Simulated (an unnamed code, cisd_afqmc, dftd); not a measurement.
Reaction: CH2ClF (chloro(fluoro)methane, SMILES FCCl) → F (doublet) + CH2Cl (SMILES [CH2]Cl, doublet) (the C-F bond breaks)
Each species at its own B3LYP-D3(BJ)/def2-TZVP minimum (unnamed code).

Wanted: bond dissociation energy (0 K, harmonic B3LYP-D3(BJ) zero-point energies), in kcal/mol. Open shells are spin-unrestricted; no spin-orbit coupling. Correlated methods leave the cores frozen. Rows without X2C or -DK are non-relativistic. AFQMC/CISD: phaseless, guided by CISD from CCSD amplitudes; bars are statistical, one sigma. Outlying blocks are dropped, and bars are widened where a walk drifts. Over all cases where full CI ran beside it in this data, AFQMC minus full CI had a median of +0.1 mEh and passed +0.4 mEh in a tenth of the cases. CBS(X,Y): correlation extrapolated as X^-3, Hartree-Fock from the larger set (Q,5: extrapolated as (X+1)exp(-9√X)). A bracket is a step between two methods taken in the basis named. The functionals are non-relativistic, so their misses hold any scalar relativity. Double hybrids freeze cores in their MP2 part. 'core' is core correlation in cc-pwCVTZ (1s frozen past Ne), 'X2C' scalar relativity in cc-pVTZ-DK, both at CCSD(T).

| level | program | bond dissociation energy (kcal/mol) | difference against the last row |
|---|---|---|---|
| r2SCAN/def2-TZVPD | unnamed code | 104.4 | -4.4 |
| PBE0/def2-TZVPD | unnamed code | 105.0 | -3.8 |
| r2SCANh-D4/def2-TZVPD | unnamed code + dftd4 | 102.3 | -6.5 |
| CAM-B3LYP/def2-TZVPD | unnamed code | 106.9 | -1.9 |
| wB97M-V/def2-TZVPD | unnamed code | 108.5 | -0.3 |
| B2PLYP-D4/def2-TZVPD | unnamed code + dftd4 | 106.3 | -2.5 |
| MP2/CBS(cc-pV(T+d)Z,cc-pV(Q+d)Z) | unnamed code | 116.9 | 8.1 |
| CCSD/CBS(cc-pV(T+d)Z,cc-pV(Q+d)Z) | unnamed code | 105.2 | -3.6 |
| CCSD(T)/cc-pV(D+d)Z | unnamed code | 96.6 | -12.2 |
| CCSD(T)/cc-pV(Q+d)Z | unnamed code | 107.2 | -1.6 |
| CCSD(T)/CBS(cc-pV(T+d)Z,cc-pV(Q+d)Z) | unnamed code | 108.8 | 0.0 |
| CCSDT(Q)/cc-pV(D+d)Z | unnamed code | 96.7 | -12.1 |
| AFQMC/CISD/cc-pV(D+d)Z | cisd_afqmc | 96.2 ± 0.4 | -12.6 |
| CCSD(T)/CBS(cc-pV(Q+d)Z,cc-pV(5+d)Z) + [CCSDT(Q) - CCSD(T)]/cc-pV(D+d)Z + core + X2C | unnamed code | 108.8 | 0.0 |
